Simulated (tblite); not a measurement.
Input of a run (GFN2-xTB geometry optimisation, gas phase (tblite 0.8.0)), started from a force field or distance geometry:
```
{"job": {"kind": "relax", "xc": "GFN2-xTB", "basis": "xTB"}, "charge": 0, "multiplicity": 2}
C     -1.183800     0.044300     0.389300
C     -0.047800    -0.515000    -0.445000
C      1.153200     0.342000    -0.085400
O      2.296800    -0.053200    -0.791400
H     -0.805500     0.798500     1.135400
H     -1.654200    -0.799800     0.939900
H     -1.943000     0.562100    -0.268500
H      0.217600    -1.555400    -0.171600
H     -0.350500    -0.422400    -1.499400
H      1.360000     0.171800     1.003600
H      0.962800     1.429600    -0.232700
```

Output (eV, eV/Å):
```
step      E/eV     max force
  0    -379.35787    3.406
  1    -379.60071    0.793
  2    -379.65085    0.931
  3    -379.68903    0.688
  4    -379.71601    0.405
  5    -379.72988    0.332
  6    -379.74211    0.246
  7    -379.74708    0.221
  8    -379.75023    0.154
  9    -379.75225    0.130
 10    -379.75447    0.138
 11    -379.75661    0.127
 12    -379.75859    0.143
 13    -379.76014    0.111
 14    -379.76138    0.107
 15    -379.76241    0.082
 16    -379.76315    0.074
 17    -379.76364    0.073
 18    -379.76409    0.061
 19    -379.76459    0.059
 20    -379.76508    0.062
 21    -379.76547    0.062
 22    -379.76586    0.056
 23    -379.76639    0.067
 24    -379.76711    0.078
 25    -379.76784    0.074
 26    -379.76846    0.069
 27    -379.76915    0.075
 28    -379.77027    0.116
 29    -379.77231    0.169
 30    -379.77535    0.208
 31    -379.77907    0.202
 32    -379.78403    0.203
 33    -379.79089    0.286
 34    -379.79159    0.443
 35    -379.79339    0.651
 36    -379.80870    0.244
 37    -379.81450    0.229
 38    -379.82150    0.564
 39    -379.82939    0.221
 40    -379.83369    0.200
 41    -379.84384    0.398
 42    -379.84870    0.101
 43    -379.85039    0.096
 44    -379.85273    0.155
 45    -379.85408    0.089
 46    -379.85566    0.072
 47    -379.85601    0.060
 48    -379.85649    0.042
 49    -379.85662    0.022
 50    -379.85669    0.018
 51    -379.85672    0.016
 52    -379.85675    0.014
 53    -379.85678    0.016
 54    -379.85682    0.015
 55    -379.85684    0.014
 56    -379.85687    0.015
 57    -379.85691    0.020
 58    -379.85697    0.028
 59    -379.85708    0.029
 60    -379.85720    0.029
 61    -379.85735    0.028
 62    -379.85751    0.032
 63    -379.85772    0.039
 64    -379.85795    0.037
 65    -379.85811    0.026
 66    -379.85819    0.026
 67    -379.85824    0.015
 68    -379.85828    0.017
 69    -379.85832    0.014
 70    -379.85834    0.008
```

**Question.** Summarise the run.

**Answer.** The energy falls by 48.3 kJ/mol over 70 L-BFGS steps, the largest force on an atom goes from 3.41 to 0.008 eV/Å, and the atoms move by 0.439 Å rms after alignment. The bond that changes most is C3–O4 (ends: carbon bonded to C, O and 2 H; oxygen bonded to C), which shortens by 0.093 Å. Bonds longer at the end by more than 0.005 Å: 3 of 10; shorter: 6. Among the angles that change most is H10–C3–H11, from 107.9° to 99.0°. Among the dihedrals that turn most is H6–C1–C2–H9, from 111° to 59°. The energy never rose by more than 1e-5 eV on the way. The first step brought 49 % of the lowering.

**Question.** What are the final bond lengths?

**Answer.** C1–C2 1.522 Å, C2–C3 1.531 Å, C3–O4 1.308 Å, C1–H5 1.088 Å, C1–H6 1.087 Å, C1–H7 1.088 Å, C2–H8 1.092 Å, C2–H9 1.092 Å, C3–H10 1.123 Å, C3–H11 1.123 Å. Numbering counts from 1 in the input's order; the species is `CCC[O]` [radical].

Hardware: one thread of an Arm Neoverse V1, on a shared host. Cost: 0.23 s.

Its GFN2-xTB frequencies are all real (lowest 93 cm⁻¹).

One conformer stands for the species.

The numbers are calculated, not measured.
